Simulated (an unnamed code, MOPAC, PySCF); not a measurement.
Quantity: vertical ionisation energy (energy after one electron is removed minus that of the parent at the parent's geometry), in eV, for 25 gas-phase cases. Each level is set beside frozen-core CCSD(T)/cc-pVTZ (unnamed code) at the same geometry; that level has limits of its own, so these are differences and not errors against nature. The cases were drawn at random from main-group species without core potentials whose T1 diagnostic is under 0.02 (0.04 for open shells) and whose DFT solution showed no instability where it was tested. HF, MP2 and DFT values come from PySCF or the unnamed code, semi-empirical ones (differences of heats of formation) from MOPAC.

| case | reference level | PBE-D3(BJ)/def2-TZVP |
|---|---|---|
| `C1[SiH]=[SiH][SiH2]1` | 7.73 | 7.61 |
| `O=CO` (O–C–O–H torsion 0°) | 11.39 | 11.28 |
| `BBNC` | 10.08 | 9.59 |
| `[SiH2]=C=[SiH][SiH3]` | 8.30 | 8.19 |
| `N` | 10.86 | 10.98 |
| `C` | 14.34 | 13.94 |
| `C=[SiH]N=[SiH2]` (C–Si–N–Si torsion 32°) | 7.53 | 7.60 |
| `CC(=O)O` (O–C–O–H torsion 0°) | 10.76 | 10.52 |
| `BC(B)N` | 9.34 | 9.24 |
| `C=CCS` (C–C–C–S torsion -117°, C–C–S–H torsion 57°) | 9.22 | 8.82 |
| `BCC=C` | 9.66 | 9.35 |
| `O=CS` (O–C–S–H torsion 0°) | 10.45 | 10.26 |
| `N` | 10.85 | 10.97 |
| `C#N` | 13.69 | 13.73 |
| `[H]/B=C\B=O` | 10.26 | 10.04 |
| `BCC=C` | 9.70 | 9.38 |
| `CSC` | 8.67 | 8.50 |
| `CO` | 10.94 | 10.63 |
| `C=CCN` | 9.36 | 8.87 |
| `N[SiH]=C=[SiH2]` | 7.63 | 7.60 |
| `B/C=C/C` | 10.25 | 10.11 |
| `N=C=[SiH][SiH3]` | 7.97 | 8.04 |
| `N` | 10.93 | 11.04 |
| `BC(=C)C` | 10.23 | 10.06 |
| `C#N` | 13.69 | 13.74 |

Question: How far do PBE and the other levels lie from the reference level over this set, and where does PBE do worst and best?

Answer: 
```tsv
level	cases	mean signed difference	mean absolute difference	largest
B3LYP-D3(BJ)/def2-TZVP	12	-0.043	0.101	-0.262
PBE-D3(BJ)/def2-TZVP	25	-0.148	0.195	-0.49
PBE0-D3(BJ)/def2-TZVP	4	-0.112	0.115	-0.186
ωB97X-D3(BJ)/def2-TZVP	7	-0.013	0.102	+0.215
frozen-core MP2/cc-pVTZ	25	+0.181	0.181	+0.49
B3LYP/6-31G*	25	-0.215	0.226	-0.52
PBE/6-31G*	22	-0.290	0.290	-0.76
SVWN5/6-31G*	19	-0.115	0.193	-0.58
minus the HOMO energy of AM1	25	+0.090	0.321	-0.93
minus the HOMO energy of B3LYP-D3(BJ)/def2-TZVP	12	-2.68	2.68	-3.58
minus the HOMO energy of B3LYP/6-31G*	25	-3.07	3.07	-3.96
minus the HOMO energy of HF/3-21G	25	+0.264	0.391	+1.30
minus the HOMO energy of HF/6-31G*	25	+0.303	0.51	+1.50
minus the HOMO energy of HF/STO-3G	25	-1.91	1.91	-4.44
minus the HOMO energy of PBE-D3(BJ)/def2-TZVP	25	-3.82	3.82	-4.91
minus the HOMO energy of PBE0-D3(BJ)/def2-TZVP	4	-2.54	2.54	-3.31
minus the HOMO energy of PM3	25	-0.123	0.44	-1.10
minus the HOMO energy of PM6	25	-0.297	0.410	-0.85
minus the HOMO energy of PM7	25	+0.076	0.391	+1.23
minus the HOMO energy of SVWN5/6-31G*	25	-4.05	4.05	-5.38
minus the HOMO energy of ωB97X-D3(BJ)/def2-TZVP	7	-0.170	0.368	-0.72
HF/6-31G*	24	-1.36	1.36	-1.73
HF/cc-pVTZ	25	-1.40	1.40	-1.74
```
PBE-D3(BJ)/def2-TZVP lies farthest off for `C=CCN` (-0.49 eV); `BBNC` (-0.49 eV); `C` (-0.401 eV). It lies closest for `N[SiH]=C=[SiH2]` (-0.027 eV); `C#N` (+0.047 eV); `C#N` (+0.048 eV).
